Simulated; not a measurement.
The same path of H4OSi (6 atoms, charge 0, multiplicity 1) was run 3 times with different band settings. Lost on the way: Si1–H4. Made: O2–H4.

Computed with RKS B3LYP-D4/def2-SVP.

Relaxed end points:

```xyz
6
Properties=species:S:1:pos:R:3
Si 0.301 -0.021 0.079
O 0.594 -0.114 1.720
H -0.170 -0.173 2.305
H 1.631 0.055 -0.575
H -0.500 1.189 -0.281
H -0.436 -1.218 -0.430
```

```xyz
6
Properties=species:S:1:pos:R:3
Si 0.028 0.193 -0.750
O 0.950 0.141 1.137
H 0.410 -0.304 1.807
H 1.797 -0.329 1.099
H -1.034 1.104 -0.128
H -0.731 -1.087 -0.346
```

Common settings: optimiser quadratic models (default); start path through a guess of the saddle point; force threshold 0.03 eV/Å; iteration limit 60; end points relaxed.

| run | movable images | climbing image | spring |
| --- | --- | --- | --- |
| 1 | 5 | yes | 5.0 eV/Å² |
| 2 | 5 | yes | 2.0 to 10.0 eV/Å², energy-weighted |
| 3 | 2 | no | 5.0 eV/Å² |

Q: What does each run give, and how far can it be trusted?

A: Run 1: converged after 19 iterations, highest image 3.282 eV above the first end. Beside the main top the profile has a ripple of under 15 meV (maxima at images 1, 4), which may be a very shallow well or noise. Neighbouring images differ by up to 2.1 eV, so the band resolves the path poorly. A vibrational analysis at the climbing image gives one clearly imaginary mode, 1476i cm⁻¹: a first-order saddle point.
Run 2: converged after 12 iterations, highest image 3.282 eV above the first end. Neighbouring images differ by up to 1.8 eV, so the band resolves the path poorly. Another band between the same ends (5 images) ends at a top of the same energy, where a vibrational analysis finds 1 clearly imaginary mode.
Run 3: converged after 13 iterations, highest image 2.349 eV above the first end. No image climbed, so the highest image needn't sit at the top of the path. So few images can step over the top or miss a turn of the path.
The orbitals stay closed-shell, which can raise the energy where a bond breaks towards radicals; this wasn't checked here.

Wall-clock times: B3LYP-D4/def2-SVP relaxation (2 runs, 6 atoms), 7.8 to 18 s each; B3LYP-D4/def2-SVP vibrational analysis, 34 s; B3LYP-D4/def2-SVP path search (3 runs, 6 atoms), 36 s to 2.1 min each. They ran on one thread of AMD EPYC 7R43 (Zen 3). Launch command: `dft run input.yaml --threads 1 --pin off --max-ram 2048MiB --backend cpu --events-out ev --progress --plain --runs-dir out`. This isn't a like-for-like benchmark. The hosts were shared, and the program was a development build.
